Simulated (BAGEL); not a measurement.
**C2H3Cl2 (SMILES Cl[CH]CCl) at UHF/cc-pVDZ (density fitting with qzvpp-jkfit)**

Aim: the energy change on altering one bond length of C2H3Cl2 at UHF/cc-pVDZ (density fitting with qzvpp-jkfit), from 2 runs. 

The results are computed with BAGEL 1.2.2.

4 further runs of the same task are left out: 2 that didn't finish, 2 set aside as unsound or not needed. Runs told in other sessions of the task aren't counted.

**1. Starting point**

The species is C2H3Cl2 (7 atoms), meant as a doublet with charge 0. SMILES: `Cl[CH]CCl`. Geometry: relaxed at GFN2-xTB. This is one conformer, not always the lowest.

Bond lengths: Cl1–C2 1.688 Å, C2–C3 1.436 Å, C3–Cl4 1.889 Å, C2–H5 1.077 Å, C3–H6 1.086 Å, C3–H7 1.086 Å. Angles: Cl1–C2–C3 120.4°, C2–C3–Cl4 110.5°, Cl1–C2–H5 115.7°, C3–C2–H5 121.9°, C2–C3–H6 112.9°, C2–C3–H7 114.0°, Cl4–C3–H6 102.8°, Cl4–C3–H7 103.1°, H6–C3–H7 112.4°.

**2. A single-point energy at UHF/cc-pVDZ (density fitting with qzvpp-jkfit)**

job.json

```json
{ "bagel" : [

{
  "title" : "molecule",
  "basis" : "cc-pvdz.json",
  "df_basis" : "qzvpp-jkfit",
  "angstrom" : true,
  "geometry" : [
    { "atom" : "Cl", "xyz" : [      -2.096700,       0.342060,       0.487310 ] },
    { "atom" : "C", "xyz" : [      -0.591680,       0.571500,      -0.242590 ] },
    { "atom" : "C", "xyz" : [       0.566540,      -0.121890,       0.248530 ] },
    { "atom" : "Cl", "xyz" : [       0.702470,      -1.830270,      -0.545720 ] },
    { "atom" : "H", "xyz" : [      -0.609880,       1.031300,      -1.216290 ] },
    { "atom" : "H", "xyz" : [       1.499090,       0.353120,      -0.042090 ] },
    { "atom" : "H", "xyz" : [       0.530150,      -0.345810,       1.310850 ] }
  ]
},

{ "title" : "uhf", "nopen" : 1 },

{ "title" : "print", "file" : "orbitals.molden", "orbitals" : true }

]}
```

The basis set cc-pVDZ is read from a file made from the Basis Set Exchange's data (not shown).

Started as:

```sh
$ BAGEL_NUM_THREADS=1 BAGEL job.json > job.out
```

Log:

```text
* using 1 threads per process

  ===============================================================
  ===============================================================

  *** Geometry ***

  { "atom" : "Cl", "xyz" : [     -3.962189,      0.646400,      0.920882 ] },
  { "atom" : "C", "xyz" : [     -1.118113,      1.079978,     -0.458429 ] },
  { "atom" : "C", "xyz" : [      1.070605,     -0.230339,      0.469654 ] },
  { "atom" : "Cl", "xyz" : [      1.327476,     -3.458709,     -1.031261 ] },
  { "atom" : "H", "xyz" : [     -1.152506,      1.948875,     -2.298455 ] },
  { "atom" : "H", "xyz" : [      2.832870,      0.667300,     -0.079539 ] },
  { "atom" : "H", "xyz" : [      1.001838,     -0.653486,      2.477147 ] },

  Number of auxiliary basis functions:      460

  Since a DF basis is specified, we compute 2- and 3-index integrals:
    o Being stored without compression. Storage requirement is 0.023 GB

  Number of basis functions:       79
  Number of electrons      :       49

    * METHOD: MOLECULE                             0.18

  *** Open-shell HF ***

  === Nuclear Repulsion ===
   188.5076938628

      * DIIS with orbital gradients will be used.

  === UHF iteration (cc-pvdz.json) ===
      0       -996.35348542          0.01678933           0.10
      1       -996.43147858          0.00690416           0.10
      2       -996.44338595          0.00251075           0.10
      3       -996.44619213          0.00141763           0.10
      4       -996.44733817          0.00044457           0.10
      5       -996.44758445          0.00020642           0.11
      6       -996.44766344          0.00003932           0.11
      7       -996.44767231          0.00001860           0.10
      8       -996.44767507          0.00000881           0.10
      9       -996.44767663          0.00000336           0.10
     10       -996.44767699          0.00000170           0.10
     11       -996.44767707          0.00000096           0.10
     12       -996.44767710          0.00000059           0.10
     13       -996.44767710          0.00000044           0.10
     14       -996.44767711          0.00000027           0.10
     15       -996.44767711          0.00000013           0.10
     16       -996.44767711          0.00000006           0.10
     17       -996.44767711          0.00000003           0.10
     18       -996.44767711          0.00000002           0.10
     19       -996.44767711          0.00000001           0.10
     20       -996.44767711          0.00000001           0.10
    * SCF iteration converged.

    * S^2 (UHF) is 0.7744

    * Permanent dipole moment:
           (   -0.338231,    -0.891978,    -0.123768) a.u.

    * METHOD: UHF                                  2.28

    * METHOD: PRINT                                0.01

  ===============================================================
```

Wall time 2.7 s (1 thread of Arm Neoverse V2, shared host); peak memory 0.1 GiB.

**3. The distorted shape, same level**

calc.json

```json
{ "bagel": [

{
  "title": "molecule",
  "basis": "cc-pvdz.json",
  "df_basis": "qzvpp-jkfit",
  "angstrom": "true",
  "geometry": [
    { "atom": "Cl", "xyz": [   -2.164663,    1.196230,    0.884426 ] },
    { "atom": "C", "xyz": [   -0.659643,    1.425670,    0.154526 ] },
    { "atom": "C", "xyz": [    0.498577,    0.732280,    0.645646 ] },
    { "atom": "Cl", "xyz": [    0.702470,   -1.830270,   -0.545720 ] },
    { "atom": "H", "xyz": [   -0.677843,    1.885470,   -0.819174 ] },
    { "atom": "H", "xyz": [    1.431127,    1.207290,    0.355026 ] },
    { "atom": "H", "xyz": [    0.462187,    0.508360,    1.707966 ] }
  ]
},
{ "title": "uhf", "nopen": 1 },
{ "title": "print", "file": "orbitals.molden", "orbitals": "true" }

]}
```

The basis set cc-pVDZ is read from a file made from the Basis Set Exchange's data (not shown).

Started as:

```sh
$ BAGEL_NUM_THREADS=1 BAGEL calc.json > calc.out
```

Log:

```text
* using 1 threads per process

  ===============================================================
  ===============================================================

  *** Geometry ***

  { "atom" : "Cl", "xyz" : [     -4.090620,      2.260547,      1.671323 ] },
  { "atom" : "C", "xyz" : [     -1.246545,      2.694126,      0.292012 ] },
  { "atom" : "C", "xyz" : [      0.942174,      1.383809,      1.220094 ] },
  { "atom" : "Cl", "xyz" : [      1.327476,     -3.458709,     -1.031261 ] },
  { "atom" : "H", "xyz" : [     -1.280938,      3.563022,     -1.548015 ] },
  { "atom" : "H", "xyz" : [      2.704438,      2.281447,      0.670902 ] },
  { "atom" : "H", "xyz" : [      0.873407,      0.960661,      3.227588 ] },

  Number of auxiliary basis functions:      460

  Since a DF basis is specified, we compute 2- and 3-index integrals:
    o Being stored without compression. Storage requirement is 0.023 GB

  Number of basis functions:       79
  Number of electrons      :       49

    * METHOD: MOLECULE                             0.17

  *** Open-shell HF ***

  === Nuclear Repulsion ===
   165.0236453985

      * DIIS with orbital gradients will be used.

  === UHF iteration (cc-pvdz.json) ===
      0       -996.22512188          0.02112863           0.11
      1       -996.32799326          0.01377157           0.11
      2       -996.35928954          0.00941849           0.11
      3       -996.37851837          0.00218551           0.11
      4       -996.38730803          0.00194804           0.10
      5       -996.39659125          0.00162008           0.13
      6       -996.40765723          0.00136043           0.11
      7       -996.40607245          0.00104202           0.10
      8       -996.40926936          0.00039016           0.10
      9       -996.40989771          0.00032298           0.10
[... 19 lines of this table left out ...]
     29       -996.41232239          0.00000004           0.10
     30       -996.41232239          0.00000002           0.10
     31       -996.41232239          0.00000001           0.10
     32       -996.41232239          0.00000001           0.10
    * SCF iteration converged.

    * S^2 (UHF) is 1.1807

    * Permanent dipole moment:
           (   -0.355673,    -0.527391,     0.067517) a.u.

    * METHOD: UHF                                  3.57

    * METHOD: PRINT                                0.01

  ===============================================================
```

Run time: 4.2 s. Hardware: 1 thread of Arm Neoverse V2, shared host; peak memory 0.1 GiB.

**4. Results**

At UHF/cc-pVDZ (density fitting with qzvpp-jkfit):

```
                                                          quantity          value
                                         first shape: total energy  -996.44768 Eh
                                        first shape: dipole moment         2.45 D
                                                 first shape: ⟨S²⟩          0.774
                                     distorted shape: total energy  -996.41232 Eh
                                    distorted shape: dipole moment         1.63 D
                                             distorted shape: ⟨S²⟩          1.181
energy change with the C3–Cl4 bond stretched from 1.889 to 2.833 Å       0.962 eV
```

With the C3–Cl4 bond stretched from 1.889 to 2.833 Å the energy rises by 0.96 eV (92.8 kJ/mol). The first shape isn't relaxed at this level, so the change isn't measured from a minimum. ⟨S²⟩ (distorted shape) is 1.18 where a pure doublet has 0.75: the reference is spin-contaminated.
